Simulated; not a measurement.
The input, for the program:

```yaml
crystal:
  periodic: [false, false, false]
  atoms:
    - {symbol: Si, position_ang: [-0.001730, 0.000000, 0.610098]}
    - {symbol: C, position_ang: [-0.010944, 0.000000, -1.060877]}
    - {symbol: H, position_ang: [-0.441807, -0.894419, -1.519286]}
    - {symbol: H, position_ang: [-0.441807, 0.894419, -1.519286]}
    - {symbol: H, position_ang: [1.062244, 0.000000, -1.319864]}
basis:
  gaussian: {orbitals: cc-pVTZ}
magnetization: {spin_polarized: true, initial_magnetization: 1}
correlation: {method: ccsdt_q, electrons: outside_noble_gas}
```

```sh
$ dft run in.yaml --threads 2 --pin off --events-out ev --progress --plain --max-ram 24576MiB --backend cuda --devices 0, --max-vram 18GiB
```

Output:

```
1347 factors; integrals over basis functions are off by at most 1.9e-7 eV
mean field evaluation 1: about -8936.3293 eV, gradient 1.9e1 eV
mean field evaluation 2: about -8936.3343 eV, gradient 1.9e1 eV
mean field evaluation 4: about -8938.2236 eV, gradient 1.9e0 eV
mean field evaluation 8: about -8938.2757 eV, gradient 1.1e-1 eV
mean field evaluation 16: about -8936.3308 eV, gradient 1.9e1 eV
mean field evaluation 32: about -8938.2762 eV, gradient 9.3e-3 eV
mean field evaluation 64: about -8938.2739 eV, gradient 2.8e-1 eV
mean field evaluation 96: about -8938.2757 eV, gradient 4.8e-2 eV
mean field evaluation 128: about -8935.4496 eV, gradient 7.4e-2 eV
mean field evaluation 160: about -8935.0362 eV, gradient 4.8e-3 eV
...
mean field -8938.27628619 eV, -328.4755949361 hartree, gradient 4.8e-6 eV, S^2 0.802141; 12 other end points of the search recorded, 0 dependent functions left out
determinant -8938.27628619 eV, -328.4755949361 hartree, with singles and doubles -8946.31608820 eV, -328.7710522107 hartree
determinant -8938.12799936 eV, -328.4701454958 hartree, with singles and doubles -8946.18116746 eV, -328.7660939648 hartree
determinant -8935.44977530 eV, -328.3717225770 hartree, with singles and doubles -8943.52248919 eV, -328.6683893406 hartree
determinant -8935.40649044 eV, -328.3701318876 hartree, with singles and doubles -8943.38028256 eV, -328.6631633431 hartree
determinant -8935.03624627 eV, -328.3565256653 hartree, with singles and doubles -8943.12538985 eV, -328.6537962087 hartree
determinant -8938.27628619 eV, -328.4755949361 hartree, with singles and doubles -8946.19776707 eV, -328.7667039892 hartree
determinant -8938.12799936 eV, -328.4701454958 hartree, with singles and doubles -8946.05797955 eV, -328.7615668926 hartree
6 core orbitals not correlated: weight in the atoms' cores, before any rotation towards them, 1.000 or more for the frozen orbitals, at most 0.000 for the correlated occupied ones
reference -8938.27628619 eV, -328.4755949361 hartree; 6, 5 occupied and 94, 95 virtual orbitals, 1347 factors
second order -7.03846122 eV of doubles, -0.00000000 eV of singles
...
cycle  10  -8.24662933 eV  change    1.5e-3 eV  update   5.5e-4
cycle  11  -8.24797096 eV  change   -1.3e-3 eV  update   3.2e-4
cycle  12  -8.24782445 eV  change    1.5e-4 eV  update   1.5e-4
cycle  13  -8.24789775 eV  change   -7.3e-5 eV  update   7.2e-5
cycle  14  -8.24791919 eV  change   -2.1e-5 eV  update   3.2e-5
cycle  15  -8.24791235 eV  change    6.8e-6 eV  update   1.4e-5
cycle  16  -8.24790821 eV  change    4.1e-6 eV  update   6.9e-6
cycle  17  -8.24790932 eV  change   -1.1e-6 eV  update   3.1e-6
cycle  18  -8.24790788 eV  change    1.4e-6 eV  update   1.5e-6
cycle  19  -8.24790713 eV  change    7.4e-7 eV  update   7.9e-7
perturbative correction -0.01233386 eV, -0.0004532610 hartree
Total energy: -8946.53652718 eV, -328.7791531937 hartree
```

Ran on 2 threads of AMD EPYC 7R13 with a shared H100 80 GB, shared host: 35 s wall, 1.1 GiB peak host memory.
